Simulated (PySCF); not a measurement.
# N2H (dinitrogen monohydride): UCCSD(T)/STO-3G

What is the vertical ionisation energy of N2H (dinitrogen monohydride) at UCCSD(T)/STO-3G? Input form: a Python script.

Program for the calculation: PySCF 2.14.0.

10 further runs of the same task are left out: 10 set aside as unsound or not needed.

## (1) The system as given

The species is N2H (3 atoms), meant as a doublet with charge 0. As SMILES, `[N]=N`. The coordinates come from a GFN2-xTB relaxation.

Bond lengths: N1–N2 1.164 Å, N2–H3 1.037 Å. Angles: N1–N2–H3 124.8°.

## (2) A single-point energy at UCCSD(T)/STO-3G

Input file run.py:

```python
# dinitrogen monohydride
from pyscf import gto, scf, cc

mol = gto.Mole()
mol.atom = [
    ('N', (0.715210, -0.640440, 0.325220)),
    ('N', (-0.243160, -0.185380, -0.152740)),
    ('H', (-0.472040, 0.825820, -0.172480)),
]
mol.max_memory = 1860
mol.spin = 1
mol.verbose = 3
mol.basis = 'sto-3g'
mol.build()

mf = scf.UHF(mol)
mf.conv_tol = 1e-10
mf.kernel()
if not mf.converged:
    mf = mf.newton().run(mf.mo_coeff, mf.mo_occ)

mycc = cc.CCSD(mf, frozen=2)
mycc.kernel()
e_t = mycc.ccsd_t()
e_final = mycc.e_tot + e_t
print(f'total energy: {e_final:.8f} hartree')
```

Run with:

```console
OMP_NUM_THREADS=1 python run.py
```

The program printed:

```text
converged SCF energy = -107.982355178416  <S^2> = 0.90708905  2S+1 = 2.1513615
E(UCCSD) = -108.1112107576558  E_corr = -0.1288555792395356
UCCSD(T) correction = -0.00148561911340306
total energy: -108.11269638 hartree
```

Run time: 0.76 s. Hardware: 1 thread of Arm Neoverse V1, shared host; peak memory 0.1 GiB.

## (3) The singlet cation

Input file input.py:

```python
from pyscf import gto, scf, cc

system = gto.M(
    atom='''
N    0.715210  -0.640440   0.325220
N   -0.243160  -0.185380  -0.152740
H   -0.472040   0.825820  -0.172480
''',
    verbose=3,
    basis='sto-3g',
    charge=1,
    max_memory=1860,
    spin=0,
)

mf = scf.RHF(system)
mf.conv_tol = 1e-10
mf.kernel()
if not mf.converged:
    mf = mf.newton().run(mf.mo_coeff, mf.mo_occ)

mycc = cc.CCSD(mf, frozen=2)
mycc.kernel()
e_t = mycc.ccsd_t()
energy = mycc.e_tot + e_t
print('E = %.10f Eh' % energy)
```

Run with:

```console
OMP_NUM_THREADS=1 python input.py
```

The program printed:

```text
converged SCF energy = -107.689822534781
E(CCSD) = -107.8746497473831  E_corr = -0.1848272126024102
CCSD(T) correction = -0.0047389132864944
E = -107.8793886607 Eh
```

Run time: 0.74 s. Hardware: 1 thread of Arm Neoverse V1, shared host; peak memory 0.1 GiB.

## (4) Summary of results

At UCCSD(T)/STO-3G, 2 core orbitals frozen:

```
                                                               quantity          value
                                              doublet N2H: total energy  -108.11270 Eh
                      doublet N2H: dipole moment (Hartree–Fock density)         1.92 D
doublet N2H: HOMO energy (Hartree–Fock orbitals) (highest over α and β)       -8.19 eV
 doublet N2H: LUMO energy (Hartree–Fock orbitals) (lowest over α and β)        7.66 eV
               doublet N2H: correlation energy (2 core orbitals frozen)     -130.3 mEh
                                            doublet N2H: (T) correction      -1.49 mEh
                         doublet N2H: ⟨S²⟩ of the reference determinant          0.907
                                             doublet N2H: T1 diagnostic          0.051
                                           singlet cation: total energy  -107.87939 Eh
                    singlet cation: HOMO energy (Hartree–Fock orbitals)      -25.92 eV
                    singlet cation: LUMO energy (Hartree–Fock orbitals)       -7.24 eV
                  singlet cation: HOMO–LUMO gap (Hartree–Fock orbitals)       18.68 eV
            singlet cation: correlation energy (2 core orbitals frozen)     -189.6 mEh
                                         singlet cation: (T) correction      -4.74 mEh
                                          singlet cation: T1 diagnostic          0.026
                     vertical ionisation energy (to the singlet cation)       6.349 eV
```

In words: The vertical ionisation energy comes to 6.35 eV (613 kJ/mol). Only the singlet of the ionised species was computed; a triplet could lie lower. In a minimal basis such a difference can be off by several eV, whatever the method. ⟨S²⟩ (doublet N2H) is 0.91 where a pure doublet has 0.75: the reference is spin-contaminated. The T1 diagnostic (doublet N2H) of 0.051 is above the customary mark for such species, so a single reference may not serve. Mulliken charges (doublet N2H) of the mean-field density run from -0.20 on N2 to +0.21 on H3; they depend strongly on the basis.
